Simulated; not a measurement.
**Nudged elastic band run: CH₆BCl**

Input:

```yaml
crystal:
  periodic: [false, false, false]
  atoms:
    - { symbol: B, position_ang: [-0.779351, 0.266955, -1.806233] }
    - { symbol: Cl, position_ang: [0.508421, 1.135789, -2.596291] }
    - { symbol: H, position_ang: [-0.800107, -0.924902, -1.914001] }
    - { symbol: H, position_ang: [-1.592052, 0.899109, -1.196382] }
    - { symbol: H, position_ang: [1.223724, -0.041703, 0.681714] }
    - { symbol: C, position_ang: [0.531798, -0.274442, 1.501671] }
    - { symbol: H, position_ang: [0.189985, 0.657314, 1.968231] }
    - { symbol: H, position_ang: [1.05047, -0.88984, 2.247446] }
    - { symbol: H, position_ang: [-0.332988, -0.828279, 1.113947] }
basis:
  gaussian: { orbitals: def2-TZVP }
hamiltonian:
  xc: pbe
neb:
  order_check: false
  images: 9
  f_tol: 0.03
  max_iterations: 60
  final_atoms:
    - { symbol: B, position_ang: [-0.73350608, -0.17171436, -0.5220563] }
    - { symbol: Cl, position_ang: [1.31948343, 1.01994027, -1.69301686] }
    - { symbol: H, position_ang: [-0.66923007, -1.08603999, -1.30381892] }
    - { symbol: H, position_ang: [-1.45346045, 0.75529677, -0.79317501] }
    - { symbol: H, position_ang: [2.02592672, 1.08082239, -0.61301838] }
    - { symbol: C, position_ang: [-0.17914855, -0.34053075, 0.93373919] }
    - { symbol: H, position_ang: [0.00252961, 0.59652675, 1.48037376] }
    - { symbol: H, position_ang: [0.69033398, -1.00715031, 1.03117771] }
    - { symbol: H, position_ang: [-1.0030286, -0.84714978, 1.47989679] }
  initial_path:
    images:
      - { positions_ang: [[-0.779351, 0.266955, -1.806233], [0.508421, 1.135789, -2.596291], [-0.800107, -0.924902, -1.914001], [-1.592052, 0.899109, -1.196382], [1.223724, -0.041703, 0.681714], [0.531798, -0.274442, 1.501671], [0.189985, 0.657314, 1.968231], [1.05047, -0.88984, 2.247446], [-0.332988, -0.828279, 1.113947]] }
      - { positions_ang: [[-0.72174344, 0.21068437, -1.60143467], [0.62809032, 1.12274739, -2.43174378], [-0.74778783, -0.95073305, -1.79279564], [-1.55387036, 0.8621912, -1.11396474], [1.11147688, 0.04016248, 0.50052246], [0.45723289, -0.25884445, 1.39104454], [0.19304788, 0.66528649, 1.88687074], [1.04469828, -0.87787096, 2.02369644], [-0.41124462, -0.81362246, 1.13790664]] }
      - { positions_ang: [[-0.66413587, 0.15441374, -1.39663634], [0.74775964, 1.10970577, -2.26719656], [-0.69546867, -0.9765641, -1.67159027], [-1.51568873, 0.82527339, -1.03154748], [0.99922977, 0.12202795, 0.31933092], [0.38266778, -0.24324691, 1.28041809], [0.19611077, 0.67325899, 1.80551047], [1.03892657, -0.86590193, 1.79994688], [-0.48950125, -0.79896592, 1.16186628]] }
      - { positions_ang: [[-0.60652831, 0.09814311, -1.191838], [0.86742896, 1.09666416, -2.10264933], [-0.6431495, -1.00239515, -1.55038491], [-1.47750709, 0.78835559, -0.94913023], [0.88698265, 0.20389343, 0.13813938], [0.30810267, -0.22764936, 1.16979163], [0.19917365, 0.68123148, 1.72415021], [1.03315485, -0.85393289, 1.57619732], [-0.56775787, -0.78430937, 1.18582593]] }
      - { positions_ang: [[-0.54892074, 0.04187248, -0.98703967], [0.98709828, 1.08362254, -1.93810211], [-0.59083034, -1.0282262, -1.42917955], [-1.43932545, 0.75143779, -0.86671297], [0.77473553, 0.2857589, -0.04305215], [0.23353756, -0.21205181, 1.05916517], [0.20223653, 0.68920398, 1.64278995], [1.02738313, -0.84196385, 1.35244776], [-0.6460145, -0.76965283, 1.20978557]] }
      - { positions_ang: [[-0.49131318, -0.01439815, -0.78224134], [1.1067676, 1.07058093, -1.77355489], [-0.53851117, -1.05405725, -1.30797418], [-1.40114382, 0.71451999, -0.78429571], [0.66248841, 0.36762438, -0.22424369], [0.15897245, -0.19645426, 0.94853872], [0.20529941, 0.69717647, 1.56142968], [1.02161141, -0.82999481, 1.12869821], [-0.72427112, -0.75499629, 1.23374521]] }
      - { positions_ang: [[-0.53975176, -0.04586139, -0.73020433], [1.14931076, 1.0604528, -1.75744728], [-0.56465495, -1.06045379, -1.30714313], [-1.41160714, 0.72267534, -0.78607157], [0.93517608, 0.51026398, -0.30199863], [0.09134825, -0.22526956, 0.94557881], [0.16474545, 0.67704653, 1.5452185], [0.95535593, -0.86542591, 1.10919411], [-0.78002262, -0.77342699, 1.28297553]] }
      - { positions_ang: [[-0.58819034, -0.07732463, -0.67816732], [1.19185393, 1.05032467, -1.74133968], [-0.59079873, -1.06685034, -1.30631208], [-1.42207047, 0.7308307, -0.78784743], [1.20786374, 0.65290358, -0.37975357], [0.02372405, -0.25408486, 0.94261891], [0.12419149, 0.65691658, 1.52900732], [0.88910044, -0.90085701, 1.08969001], [-0.83577411, -0.79185769, 1.33220584]] }
      - { positions_ang: [[-0.63662892, -0.10878788, -0.62613031], [1.23439709, 1.04019654, -1.72523207], [-0.61694251, -1.07324689, -1.30548102], [-1.4325338, 0.73898606, -0.78962329], [1.4805514, 0.79554318, -0.4575085], [-0.04390015, -0.28290015, 0.939659], [0.08363753, 0.63678664, 1.51279613], [0.82284495, -0.93628811, 1.07018591], [-0.89152561, -0.81028838, 1.38143616]] }
      - { positions_ang: [[-0.6850675, -0.14025112, -0.5740933], [1.27694026, 1.03006841, -1.70912446], [-0.64308629, -1.07964344, -1.30464997], [-1.44299712, 0.74714141, -0.79139915], [1.75323906, 0.93818279, -0.53526344], [-0.11152435, -0.31171545, 0.93669909], [0.04308357, 0.6166567, 1.49658495], [0.75658946, -0.97171921, 1.05068181], [-0.9472771, -0.82871908, 1.43066647]] }
      - { positions_ang: [[-0.73350608, -0.17171436, -0.5220563], [1.31948343, 1.01994027, -1.69301686], [-0.66923007, -1.08603999, -1.30381892], [-1.45346045, 0.75529677, -0.79317501], [2.02592672, 1.08082239, -0.61301838], [-0.17914855, -0.34053075, 0.93373919], [0.00252961, 0.59652675, 1.48037376], [0.69033398, -1.00715031, 1.03117771], [-1.0030286, -0.84714978, 1.47989679]] }
```

Run as:

```bash
$ dft run input.yaml --threads 4 --pin off --max-ram 5120MiB --backend cpu --events-out ev --progress --plain --runs-dir out
```

Output, in part (warnings, iteration lines, the closing report on the highest movable image, with atoms numbered from 0):

```
NEB end point (image 0): max|allowed force component| = 1.989e-2 eV/Å (the criterion of neb.relax_end_points is 1.000e-2)
NEB end point (image 10): max|allowed force component| = 1.705e-2 eV/Å (the criterion of neb.relax_end_points is 1.000e-2)
NEB iter   1: max|band force component| = 2.980e0 eV/Å  barrier→ = 1.6342 eV  barrier← = 0.6594 eV  Δτ_max = 0.2000 Å  (304 SCF iters)
NEB iter   2: max|band force component| = 1.995e0 eV/Å  barrier→ = 1.4329 eV  barrier← = 0.4581 eV  Δτ_max = 0.2000 Å  (278 SCF iters)
NEB iter   3: max|band force component| = 2.249e0 eV/Å  barrier→ = 1.6111 eV  barrier← = 0.6363 eV  Δτ_max = 0.1008 Å  (278 SCF iters)
NEB iter   4: max|band force component| = 1.656e0 eV/Å  barrier→ = 1.5607 eV  barrier← = 0.5859 eV  Δτ_max = 0.1006 Å  (257 SCF iters)
NEB iter   5: max|band force component| = 1.596e0 eV/Å  barrier→ = 1.3384 eV  barrier← = 0.3636 eV  Δτ_max = 0.0502 Å  (263 SCF iters)
NEB iter   6: max|band force component| = 1.452e0 eV/Å  barrier→ = 1.3234 eV  barrier← = 0.3486 eV  Δτ_max = 0.0995 Å  (266 SCF iters)
NEB iter   7: max|band force component| = 7.394e-1 eV/Å  barrier→ = 1.3011 eV  barrier← = 0.3263 eV  Δτ_max = 0.0995 Å  (263 SCF iters)
NEB iter   8: max|band force component| = 2.868e-1 eV/Å  barrier→ = 1.3124 eV  barrier← = 0.3376 eV  CI = image 7  Δτ_max = 0.1999 Å  (268 SCF iters)
NEB iter   9: max|band force component| = 1.511e0 eV/Å  barrier→ = 1.3863 eV  barrier← = 0.4116 eV  CI = image 7  Δτ_max = 0.1000 Å  (264 SCF iters)
NEB iter  10: max|band force component| = 1.001e0 eV/Å  barrier→ = 1.3712 eV  barrier← = 0.3965 eV  CI = image 7  Δτ_max = 0.1000 Å  (258 SCF iters)
NEB iter  11: max|band force component| = 2.127e-1 eV/Å  barrier→ = 1.3675 eV  barrier← = 0.3927 eV  CI = image 7  Δτ_max = 0.1473 Å  (266 SCF iters)
NEB iter  12: max|band force component| = 1.620e-1 eV/Å  barrier→ = 1.3658 eV  barrier← = 0.3910 eV  CI = image 7  Δτ_max = 0.0354 Å  (266 SCF iters)
NEB iter  13: max|band force component| = 1.141e-1 eV/Å  barrier→ = 1.3635 eV  barrier← = 0.3887 eV  CI = image 7  Δτ_max = 0.0804 Å  (267 SCF iters)
NEB iter  14: max|band force component| = 2.428e-1 eV/Å  barrier→ = 1.3619 eV  barrier← = 0.3871 eV  CI = image 7  Δτ_max = 0.0401 Å  (263 SCF iters)
NEB iter  15: max|band force component| = 1.391e-1 eV/Å  barrier→ = 1.3610 eV  barrier← = 0.3862 eV  CI = image 7  Δτ_max = 0.0401 Å  (266 SCF iters)
NEB iter  16: max|band force component| = 5.055e-2 eV/Å  barrier→ = 1.3604 eV  barrier← = 0.3857 eV  CI = image 7  Δτ_max = 0.0807 Å  (269 SCF iters)
NEB iter  17: max|band force component| = 5.607e-1 eV/Å  barrier→ = 1.3602 eV  barrier← = 0.3854 eV  CI = image 7  Δτ_max = 0.0401 Å  (268 SCF iters)
NEB iter  18: max|band force component| = 1.005e-1 eV/Å  barrier→ = 1.3601 eV  barrier← = 0.3853 eV  CI = image 7  Δτ_max = 0.0806 Å  (270 SCF iters)
NEB iter  19: max|band force component| = 1.893e-1 eV/Å  barrier→ = 1.3601 eV  barrier← = 0.3853 eV  CI = image 7  Δτ_max = 0.0402 Å  (269 SCF iters)
NEB iter  20: max|band force component| = 3.221e-2 eV/Å  barrier→ = 1.3601 eV  barrier← = 0.3853 eV  CI = image 7  Δτ_max = 0.0808 Å  (265 SCF iters)
NEB iter  21: max|band force component| = 6.341e-2 eV/Å  barrier→ = 1.3601 eV  barrier← = 0.3853 eV  CI = image 7  Δτ_max = 0.0402 Å  (265 SCF iters)
NEB iter  22: max|band force component| = 9.164e-3 eV/Å  barrier→ = 1.3601 eV  barrier← = 0.3853 eV  CI = image 7  Δτ_max = 0.0000 Å  (508 SCF iters)
Total energy: -14325.75941047 eV, -526.4619479863 hartree
Atom 0 at    -0.496035    -0.035736    -0.698544 Å, force    -0.000213     0.000486     0.000152 eV/Å
Atom 1 at     1.148798     0.997164    -1.630465 Å, force    -0.000044     0.000131     0.000044 eV/Å
Atom 2 at    -0.517500    -1.077402    -1.286216 Å, force     0.000015    -0.000049    -0.000014 eV/Å
Atom 3 at    -1.380825     0.766335    -0.767432 Å, force     0.000052    -0.000029     0.000019 eV/Å
Atom 4 at     0.821117     0.459895    -0.262442 Å, force     0.000287    -0.000682    -0.000322 eV/Å
Atom 5 at     0.098172    -0.200529     0.874039 Å, force    -0.000211     0.000431     0.000418 eV/Å
Atom 6 at     0.200117     0.698340     1.498283 Å, force    -0.000164    -0.000007    -0.000216 eV/Å
Atom 7 at     0.937802    -0.887061     1.051582 Å, force     0.000118     0.000082     0.000126 eV/Å
Atom 8 at    -0.811746    -0.721004     1.221298 Å, force     0.000159    -0.000362    -0.000206 eV/Å
Dipole moment:     0.023686    -0.111714     0.437170 e Å
```

It converged. A vibrational analysis at the climbing image gives one clearly imaginary mode, 688i cm⁻¹: a first-order saddle point. The orbitals stay closed-shell, which can raise the energy where a bond breaks towards radicals; this wasn't checked here.

Final band (atoms are numbered from 1 in the order of the input):

```
image  path coordinate (Å)  energy (eV)  B1–Cl2 (Å)  H5–C6 (Å)  B1–C6 (Å)
    0                 0.00         0.00        1.74       1.10       3.60
    1                 0.54         0.00        1.74       1.10       3.63
    2                 1.07         0.00        1.74       1.10       3.48
    3                 1.61         0.02        1.75       1.10       3.16
    4                 2.15         0.09        1.76       1.10       2.81
    5                 2.69         0.29        1.79       1.11       2.43
    6                 3.22         0.80        1.90       1.18       1.99
    7                 3.76         1.36        2.15       1.50       1.69
    8                 4.32         1.12        2.55       1.96       1.59
    9                 4.87         1.01        2.67       2.45       1.57
   10                 5.43         0.97        2.65       3.05       1.57
```

The run took 4.8 min on 4 threads of Arm Neoverse N1, on a shared host, peak memory 0.21 GiB.
